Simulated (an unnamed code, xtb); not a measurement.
## Relative energy of two structures of BClHSi

We compare I, a doublet given by its coordinates, with II, a doublet given by its coordinates. Both are isolated molecules in the gas phase, relaxed with r2SCAN-D4/def2-TZVP.

I (Å):

```
atom    x (Å)    y (Å)   z (Å)
   B  -1.3216   0.2894  2.3647
  Cl  -2.3854  -0.9946  1.9750
  Si  -0.1558   1.6741  2.7698
   H  -0.1911   0.4386  1.5869
```

Close contacts (Å): B1–Cl2 1.71, B1–Si3 1.85, B1–H4 1.38, Si3–H4 1.71.

II (Å):

```yaml
atoms:
  - { symbol: B, position_ang: [0.4899, -0.0106, -0.1975] }
  - { symbol: Cl, position_ang: [-0.3108, -0.6372, -1.7738] }
  - { symbol: Si, position_ang: [-0.7317, 1.4160, -0.5454] }
  - { symbol: H, position_ang: [1.3254, -0.6891, 0.2971] }
```

Close contacts (Å): B1–Cl2 1.88, B1–Si3 1.91, Cl2–Si3 2.43, B1–H4 1.18.

Energies in hartree; the thermal terms are from r2SCAN-D4/def2-TZVP harmonic frequencies (ideal gas, rigid rotor, one conformer each, 298.15 K, 1 atm) and include the zero-point energy:

|  | I | II |
| --- | --- | --- |
| E, CCSD(T)/def2-TZVP | −774.093535 | −774.093550 |
| zero-point energy | 0.011070 | 0.013099 |
| H(298 K) − E | 0.016106 | 0.017912 |
| G(298 K) − E | −0.015733 | −0.014253 |

Problem. Work out ΔE, ΔE₀, ΔH and ΔG for I → II in kcal/mol (1 Eh = 627.51 kcal/mol) and the equilibrium ratio [II]/[I].

Solution. 1. ΔE = −774.093550 − (−774.093535) = −0.000015 Eh = −0.01 kcal/mol.
2. ΔE₀ = ΔE + ΔZPE = −0.000015 + (+0.002029) Eh = +1.26 kcal/mol.
3. ΔH = ΔE + (+0.001806) Eh = +1.12 kcal/mol.
4. ΔG = ΔE + (+0.001480) Eh = +0.92 kcal/mol, so ΔS = (ΔH − ΔG)/T = +2.9 J/(mol K).
5. kT = 0.9442 mEh, so K = [II]/[I] = exp(−ΔG/kT) = exp(−1.55) ≈ 0.21.

The two are too close for this level to say which is favoured. An error of 1 kcal/mol in ΔG would change K by a factor of 5.4. Mirror images and further conformers aren't counted.

Other levels gave ΔE = +1.3 (r2SCAN-D4/def2-TZVP); −2.2 (HF/def2-TZVP); +0.4 (MP2/def2-TZVP) kcal/mol. Open shells are spin-unrestricted. The correlated steps freeze 11 core orbitals. Programs: unnamed code.

The unnamed code was a development build.
